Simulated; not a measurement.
# C2H6N2O2: energies up the ladder

Wanted for C2H6N2O2: energies up the ladder.

Computed with an electronic-structure code (the levels named in each step, unless a step's input says otherwise).

### 1 Starting point

Bond lengths: C1–O2 1.406 Å, O2–C3 1.406 Å, N4–N5 1.106 Å, N5–O6 1.148 Å, C1–H7 1.097 Å, C1–H8 1.088 Å, C1–H9 1.097 Å, C3–H10 1.097 Å, C3–H11 1.088 Å, C3–H12 1.097 Å. Angles: C1–O2–C3 112.7°, O2–C1–H7 111.2°, O2–C1–H8 106.8°, O2–C1–H9 111.0°, H7–C1–H8 109.4°, H7–C1–H9 108.8°, H8–C1–H9 109.6°, O2–C3–H10 111.2°, O2–C3–H11 106.8°, O2–C3–H12 111.0°, H10–C3–H11 109.4°, H10–C3–H12 108.8°, H11–C3–H12 109.6°, N4–N5–O6 178.1°.

Coordinates:

```xyz
12

C    -1.2966    0.2408   -1.5400
O    -0.0546    0.7006   -1.0685
C     1.0322    0.1158   -1.7413
N     0.0441   -1.4228    1.0437
N     0.1080   -0.4127    1.4898
O     0.1769    0.6200    1.9876
H    -1.4220    0.4610   -2.6069
H    -2.0619    0.7645   -0.9707
H    -1.3995   -0.8410   -1.3879
H     0.9959    0.3313   -2.8158
H     1.9348    0.5501   -1.3160
H     1.0441   -0.9721   -1.5991
```

### 2 A rough first relaxation, PBE-D4/def2-SVP

File input.yaml:

```yaml
crystal:
  periodic: [false, false, false]
  atoms:
    - { symbol: C, position_ang: [-1.29661, 0.24076, -1.54004] }
    - { symbol: O, position_ang: [-0.05463, 0.70062, -1.06851] }
    - { symbol: C, position_ang: [1.0322, 0.11585, -1.74128] }
    - { symbol: "N", position_ang: [0.04409, -1.42282, 1.04375] }
    - { symbol: "N", position_ang: [0.10805, -0.41265, 1.48985] }
    - { symbol: O, position_ang: [0.17686, 0.62004, 1.98763] }
    - { symbol: H, position_ang: [-1.42195, 0.46102, -2.6069] }
    - { symbol: H, position_ang: [-2.06194, 0.76446, -0.97065] }
    - { symbol: H, position_ang: [-1.39948, -0.841, -1.38791] }
    - { symbol: H, position_ang: [0.99587, 0.33133, -2.81582] }
    - { symbol: H, position_ang: [1.93485, 0.55008, -1.31602] }
    - { symbol: H, position_ang: [1.04412, -0.97208, -1.59906] }
basis:
  gaussian: { orbitals: def2-SVP }
hamiltonian:
  xc: pbe
  dispersion: d4
relax:
  f_tol: 0.03
  max_steps: 200
```

The run is started by

```bash
$ dft run input.yaml --threads 4 --pin off --max-ram 10240MiB --backend cpu --events-out ev --progress --plain --runs-dir out
```

The log of the run (excerpt; [...] marks lines left out):

```text
Warning: RAYON_NUM_THREADS=4 ignored (pool sized by the plan → 4); use --threads N
[...]
Functional definition: PBE
[...]
1294 factors; their error is unknown
[...]
mean field -9226.17255407 eV, -339.0555876377 hartree, gradient 4.7e-5 eV, S^2 0.000000; 0 other end points of the search recorded, 0 dependent functions left out
[...]
reference -9226.17258232 eV, -339.0555886757 hartree; 24, 24 occupied and 90, 90 virtual orbitals, 1294 factors
relax step   1: F+E_penalty+E_count = -9226.36641255 eV  Δ(F+E_penalty+E_count) = +0.000e0 eV  max|allowed force component| = 5.062e0 eV/Å  Δτ_max = 0.0000 Å  (30 SCF iters, accepted)
[...]
Atom 4 at     0.107590    -0.421010     1.556979 Å, force     0.000084     0.004936     0.001487 eV/Å
Atom 5 at     0.167258     0.669048     2.017998 Å, force    -0.000760    -0.000911    -0.000173 eV/Å
Atom 6 at    -1.437926     0.490547    -2.630703 Å, force    -0.001803     0.000624    -0.000250 eV/Å
Atom 7 at    -2.086456     0.760279    -0.966914 Å, force     0.000608    -0.000298    -0.000663 eV/Å
Atom 8 at    -1.421628    -0.856535    -1.426917 Å, force     0.000607     0.000186     0.000844 eV/Å
Atom 9 at     1.006453     0.357951    -2.850343 Å, force     0.001533     0.000260    -0.000608 eV/Å
Atom 10 at     1.965841     0.542406    -1.331518 Å, force    -0.000570    -0.000539    -0.000817 eV/Å
Atom 11 at     1.061837    -0.990272    -1.648595 Å, force    -0.000254     0.000181     0.000892 eV/Å
Dipole moment:    -0.024058    -0.088896    -0.198774 e Å
```

It took 8.2 s on 4 threads of Arm Neoverse V1, shared host; peak memory 0.15 GiB.

Step by step:

| step | E - E(step 1) (eV) | largest force component (eV/Å) |
| --- | --- | --- |
| 1 | 0.0000 | 5.0624 |
| 2 | -0.2166 | 0.6066 |
| 3 | -0.2208 | 0.2114 |
| 4 | -0.2237 | 0.0981 |
| 5 | -0.2240 | 0.0513 |
| 6 | -0.2242 | 0.0086 |

Step 1 is the start.

Before: Bond lengths: C1–O2 1.406 Å, O2–C3 1.406 Å, N4–N5 1.106 Å, N5–O6 1.148 Å, C1–H7 1.097 Å, C1–H8 1.088 Å, C1–H9 1.097 Å, C3–H10 1.097 Å, C3–H11 1.088 Å, C3–H12 1.097 Å. Angles: C1–O2–C3 112.7°, O2–C1–H7 111.2°, O2–C1–H8 106.8°, O2–C1–H9 111.0°, H7–C1–H8 109.4°, H7–C1–H9 108.8°, H8–C1–H9 109.6°, O2–C3–H10 111.2°, O2–C3–H11 106.8°, O2–C3–H12 111.0°, H10–C3–H11 109.4°, H10–C3–H12 108.8°, H11–C3–H12 109.6°, N4–N5–O6 178.1°.

After: Bond lengths: C1–O2 1.408 Å, O2–C3 1.408 Å, N4–N5 1.146 Å, N5–O6 1.185 Å, C1–H7 1.118 Å, C1–H8 1.108 Å, C1–H9 1.118 Å, C3–H10 1.118 Å, C3–H11 1.108 Å, C3–H12 1.118 Å. Angles: C1–O2–C3 112.5°, O2–C1–H7 112.0°, O2–C1–H8 107.7°, O2–C1–H9 112.1°, H7–C1–H8 108.4°, H7–C1–H9 107.8°, H8–C1–H9 108.6°, O2–C3–H10 112.0°, O2–C3–H11 107.7°, O2–C3–H12 112.1°, H10–C3–H11 108.4°, H10–C3–H12 107.8°, H11–C3–H12 108.6°, N4–N5–O6 179.1°.

[end of part 1 of 3]
